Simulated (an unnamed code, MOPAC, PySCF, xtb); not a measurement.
Dimer: H2S (SMILES S) (first 3 atoms) with H2S (SMILES S); geometry from B3LYP-D3(BJ)/def2-TZVP, rigid monomers moved along the line of their centres of mass till S1···H5 is 3.12 Å.
(charge 0, multiplicity 1):
```
atom    x (Å)    y (Å)    z (Å)
----  -------  -------  -------
S     -0.5316  -0.1702  -0.0467
H      0.1357   0.9816  -0.2242
H      0.5117  -0.9104  -0.4554
S      1.2418  -0.4757   4.0310
H      0.5880  -0.3840   2.8564
H      0.1612  -0.9535   4.6682
```

Monomers are frozen at their geometry in the pair; levels with a basis set take the counterpoise correction. Rows marked so take none.

Rows in 6-31G* carry no dispersion term and start afresh at each structure (6-31G* with six Cartesian d functions). MP2/6-31G* freezes PySCF's default core. The state that PM3 reach isn't checked.

Programs: the unnamed code with Gaussian orbitals; MOPAC for PM3 (differences of heats of formation); PySCF for 6-31G* rows, the dispersion terms; xtb for the GFN methods. Values without a source in brackets are computed.

| level | interaction energy (kJ/mol) |
|---|---|
| PM3 | -4.2 |
| GFN1-xTB | -6.0 |
| PBE-D3(BJ)/def2-TZVPPD | -8.1 |
| r2SCAN/def2-TZVPPD | -5.4 |
| r2SCAN-D4/def2-TZVPPD | -6.3 |
| B3LYP/6-31G* | -4.5 |
| B3LYP/def2-TZVPPD | ? |
| MP2/6-31G* | -4.6 |
| MP2/6-31G* (no counterpoise) | -5.8 |

Question: Some entries are withheld; supply them.

Answer: 
- B3LYP/def2-TZVPPD, interaction energy (kJ/mol): -3.5
